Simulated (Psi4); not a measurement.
# HF/6-311G(d,p) (sweep point 6) run of C2H− (SMILES [C-]#C)

What is the vertical singlet–triplet gap of C2H− at HF/6-311G** (sweep point 6)? Input form: a Python script.

The results are computed with Psi4 1.11.

## Step 1: The structure to begin with

C2H−: 3 atoms, total charge -1, spin state singlet. As SMILES, `[C-]#C`. Geometry: relaxed at PBE0-D4/def2-TZVPD.

Bond lengths: C1–C2 1.239 Å, C2–H3 1.071 Å. Angles: C1–C2–H3 180.0°.

## Step 2: The energy at HF/6-311G(d,p) (sweep point 6)

run.py

```python
import psi4

psi4.set_memory(1600000000)
psi4.set_num_threads(1)
psi4.core.set_output_file('output.dat', False)

mol = psi4.geometry("""
-1 1
C      1.18996054     1.69395050     0.84206196
C     -0.05631384    -0.08012439    -0.03949528
H     -1.13364670    -1.61382611    -0.80256669
units bohr
symmetry c1
""")

psi4.set_options({
    'reference': 'rhf',
    'puream': True,
    'scf_type': 'pk',
})

result, w = psi4.energy("hf/6-311G**", return_wfn=True)
print('E =', round(result, 9))
```

Command:

```bash
$ python run.py
```

output.dat:

```text
=> Loading Basis Set <=

    Name: 6-311G**
    Role: ORBITAL
    Keyword: BASIS

         ---------------------------------------------------------
                                   SCF
                              RHF Reference
                        1 Threads,   1525 MiB Core
         ---------------------------------------------------------

  ==> Geometry <==

    Molecular point group: c1
    Full point group: Cs

    Geometry (in Bohr), charge = -1, multiplicity = 1:

       Center              X                  Y                   Z               Mass
    ------------   -----------------  -----------------  -----------------  -----------------
         C           -1.202798285844    -0.490422033114     0.000000000000    12.000000000000
         C            0.964447636977     0.393167137816    -0.000000000000    12.000000000000
         H            2.838000342268     1.157997376772    -0.000000000000     1.007825032230

  Running in c1 symmetry.

  Rotational constants: A = 98227723.63698  B =      1.40876  C =      1.40876 [cm^-1]
  Rotational constants: A = 2944793071287.46338  B =  42233.50985  C =  42233.50925 [MHz]
  Nuclear repulsion =   19.721480025166684

  Charge       = -1
  Multiplicity = 1
  Electrons    = 14
  Nalpha       = 7
  Nbeta        = 7

  ==> Algorithm <==

  SCF Algorithm Type is PK.
  DIIS enabled.
  MOM disabled.
  Fractional occupation disabled.
  Guess Type is SAD.
  Energy threshold   = 1.00e-06
  Density threshold  = 1.00e-06
  Integral threshold = 1.00e-12

  ==> Primary Basis <==

  Basis Set: 6-311G**
    Blend: 6-311G**
    Number of shells: 20
    Number of basis functions: 42
    Number of Cartesian functions: 44
    Spherical Harmonics?: true
    Max angular momentum: 2

  ==> Integral Setup <==

  Using in-core PK algorithm.
   Calculation information:
      Number of atoms:                   3
      Number of AO shells:              20
      Number of primitives:             40
      Number of atomic orbitals:        44
      Number of basis functions:        42

      Integral cutoff                 1.00e-12
      Number of threads:                 1

  Performing in-core PK
  Using 816312 doubles for integral storage.
  We computed 22147 shell quartets total.
  Whereas there are 22155 unique shell quartets.

  ==> DiskJK: Disk-Based J/K Matrices <==

    J tasked:                  Yes
    K tasked:                  Yes
    wK tasked:                  No
    Memory [MiB]:             1144
    Schwarz Cutoff:          1E-12

  Minimum eigenvalue in the overlap matrix is 1.6992201662E-03.
  Reciprocal condition number of the overlap matrix is 3.9400573544E-04.
    Using symmetric orthogonalization.

  ==> Pre-Iterations <==

  SCF Guess: Superposition of Atomic Densities via on-the-fly atomic UHF (no occupation information).

   -------------------------
    Irrep   Nso     Nmo
   -------------------------
     A         42      42
   -------------------------
    Total      42      42
   -------------------------

  ==> Iterations <==

                        Total Energy        Delta E     RMS |[F,P]|

   @RHF iter SAD:   -75.19584334207673   -7.51958e+01   0.00000e+00
   @RHF iter   1:   -76.11700734975358   -9.21164e-01   9.23600e-03 ADIIS/DIIS
   @RHF iter   2:   -76.19500326405002   -7.79959e-02   4.19132e-03 ADIIS/DIIS
   @RHF iter   3:   -76.21090507565779   -1.59018e-02   6.71625e-04 ADIIS/DIIS
   @RHF iter   4:   -76.21132229295200   -4.17217e-04   2.68866e-04 ADIIS/DIIS
   @RHF iter   5:   -76.21140286977422   -8.05768e-05   3.42623e-05 DIIS
   @RHF iter   6:   -76.21140630393634   -3.43416e-06   1.00056e-05 DIIS
   @RHF iter   7:   -76.21140654234469   -2.38408e-07   1.64695e-06 DIIS
   @RHF iter   8:   -76.21140654578349   -3.43880e-09   2.87543e-07 DIIS
  Energy and wave function converged.

  ==> Post-Iterations <==

    Orbital Energies [Eh]
    ---------------------

    Doubly Occupied:

       1A    -10.925565     2A    -10.921633     3A     -0.712390
       4A     -0.450139     5A     -0.143383     6A     -0.103788
       7A     -0.103788

    Virtual:

       8A      0.360674     9A      0.471071    10A      0.471071
      11A      0.654644    12A      0.739946    13A      0.839051
      14A      0.839051    15A      0.989099    16A      1.016023
      17A      1.016023    18A      1.028046    19A      1.282198
      20A      1.471802    21A      1.648219    22A      1.648219
      23A      1.724563    24A      1.724563    25A      2.145891
      26A      2.145891    27A      2.183440    28A      2.183441
      29A      2.190569    30A      2.795954    31A      2.891265
      32A      2.891265    33A      3.022075    34A      3.324200
      35A      3.324200    36A      3.571293    37A      3.571293
      38A      3.715957    39A      3.923780    40A      3.990240
      41A     24.791732    42A     26.221883

    Final Occupation by Irrep:
              A
    DOCC [     7 ]
    NA   [     7 ]
    NB   [     7 ]

  @RHF Final Energy:   -76.21140654578349

   => Energetics <=

    Nuclear Repulsion Energy =             19.7214800251666844
    One-Electron Energy =                -145.1444042462770199
    Two-Electron Energy =                  49.2115176753268457
    Total Energy =                        -76.2114065457834897

Computation Completed

Properties will be evaluated at   0.000000,   0.000000,   0.000000 [a0]

Properties computed using the SCF density matrix

 Multipole Moments:

 ------------------------------------------------------------------------------------
     Multipole            Electronic (a.u.)      Nuclear  (a.u.)        Total (a.u.)
 ------------------------------------------------------------------------------------

 L = 1.  Multiply by 2.5417464519 to convert [e a0] to [Debye]
 Dipole X            :         -0.3645971            1.4078964            1.0432993
 Dipole Y            :         -0.1487894            0.5744680            0.4256786
 Dipole Z            :          0.0000000           -0.0000000           -0.0000000
 Magnitude           :                                                    1.1267989

 ------------------------------------------------------------------------------------

	total time  =          0 seconds =       0.00 minutes
```

The script printed:

```text
E = -76.211406546
```

Wall time 1.6 s (1 thread of Intel Xeon Platinum 8375C at 2.90GHz (Ice Lake), shared host); peak memory 0.19 GiB.

## Step 3: The triplet, same level

job.py

```python
import psi4

psi4.set_memory(1600000000)
psi4.set_num_threads(1)
psi4.core.set_output_file('c2h.out', False)

molecule = psi4.geometry("""
-1 3
C      1.18996054     1.69395050     0.84206196
C     -0.05631384    -0.08012439    -0.03949528
H     -1.13364670    -1.61382611    -0.80256669
units bohr
symmetry c1
""")

options = {'basis': '6-311G**', 'reference': 'uhf', 'puream': True, 'scf_type': 'pk', 'maxiter': 150}
psi4.set_options(options)

energy_value = psi4.energy('hf', molecule=molecule)
print(f'total energy {energy_value:.8f} hartree = {energy_value * 27.211386:.5f} eV')
for k, v in sorted(psi4.core.scalar_variables().items()):
    print(f'{k:45s} {v:18.10f}')
```

Command:

```bash
$ python job.py
```

c2h.out:

```text
[...]
  Running in c1 symmetry.
[...]
  Nuclear repulsion =   19.721480025166684
[...]
  Multiplicity = 3
[...]
  Nalpha       = 8
  Nbeta        = 6
[...]
    Number of basis functions: 42
[...]
   @UHF iter   1:   -75.90697602558565   -7.11133e-01   1.03459e-02 DIIS/ADIIS
[...]
   @UHF iter  11:   -76.02151311217777   -5.84762e-08   9.20067e-07 DIIS
[...]
   @S^2 Observed:                2.142721061E+00
[...]
    Orbital Energies [Eh]
    ---------------------
    Alpha Occupied:
       1A    -10.966424     2A    -10.908815     3A     -0.733740
       4A     -0.454708     5A     -0.297662     6A     -0.193614
       7A     -0.129931     8A      0.109701
    Alpha Virtual:
       9A      0.381482    10A      0.451904    11A      0.634936
      12A      0.704001    13A      0.823070    14A      0.828221
      15A      0.941002    16A      0.943408    17A      1.000001
      18A      1.034387    19A      1.281541    20A      1.447636
      21A      1.621789    22A      1.649355    23A      1.706560
      24A      1.706844    25A      2.111331    26A      2.111663
[...]
  @UHF Final Energy:   -76.02151311217777
   => Energetics <=
    Nuclear Repulsion Energy =             19.7214800251666844
    One-Electron Energy =                -144.8913740875745475
    Two-Electron Energy =                  49.1483809502300915
    Total Energy =                        -76.0215131121777716
  UHF NO Occupations:
  HONO-2 :    6  A 1.9315655
  HONO-1 :    7  A 1.0000000
[...]
 Multipole Moments:
 ------------------------------------------------------------------------------------
     Multipole            Electronic (a.u.)      Nuclear  (a.u.)        Total (a.u.)
 ------------------------------------------------------------------------------------
 L = 1.  Multiply by 2.5417464519 to convert [e a0] to [Debye]
 Dipole X            :         -1.2987911            1.4078964            0.1091053
 Dipole Y            :         -0.5297539            0.5744680            0.0447141
 Dipole Z            :         -0.0000000           -0.0000000           -0.0000000
 Magnitude           :                                                    0.1179123
[...]
```

The script printed:

```text
total energy -76.02151311 hartree = -2068.65074 eV
CURRENT ENERGY                                    -76.0215131122
CURRENT REFERENCE ENERGY                          -76.0215131122
DD SOLVATION ENERGY                                 0.0000000000
HF KINETIC ENERGY                                  76.3412575580
HF POTENTIAL ENERGY                              -152.3627706702
HF TOTAL ENERGY                                   -76.0215131122
HF VIRIAL RATIO                                     1.9958116429
NUCLEAR REPULSION ENERGY                           19.7214800252
ONE-ELECTRON ENERGY                              -144.8913740876
PCM POLARIZATION ENERGY                             0.0000000000
PE ENERGY                                           0.0000000000
SCF ITERATION ENERGY                              -76.0215131122
SCF ITERATIONS                                     11.0000000000
SCF TOTAL ENERGY                                  -76.0215131122
TWO-ELECTRON ENERGY                                49.1483809502
```

Run time: 1.8 s. Hardware: 1 thread of Intel Xeon Platinum 8375C at 2.90GHz (Ice Lake), shared host; peak memory 0.19 GiB.

## Step 4: What came out

At HF/6-311G** (sweep point 6):

| quantity | value |
| --- | --- |
| singlet: total energy | -76.21141 Eh |
| singlet: HOMO energy | -2.82 eV |
| singlet: LUMO energy | 9.81 eV |
| singlet: HOMO–LUMO gap (to an unbound level, set by the basis) | 12.64 eV |
| triplet: total energy | -76.02151 Eh |
| triplet: HOMO energy (highest over α and β) | 2.99 eV |
| triplet: LUMO energy (lowest over α and β) | 8.73 eV |
| triplet: ⟨S²⟩ | 2.143 |
| vertical energy of the triplet above the singlet | 5.167 eV |

What this shows: At this shape the triplet lies 5.17 eV (119 kcal/mol) above the singlet. For an anion a state so high probably lies above electron detachment. ⟨S²⟩ (triplet) is 2.14 where a pure triplet has 2.00: the reference is spin-contaminated. The HOMO (triplet) lies at positive energy, 2.99 eV: the electron is unbound at this level or held by a compact basis; values depend on the basis.
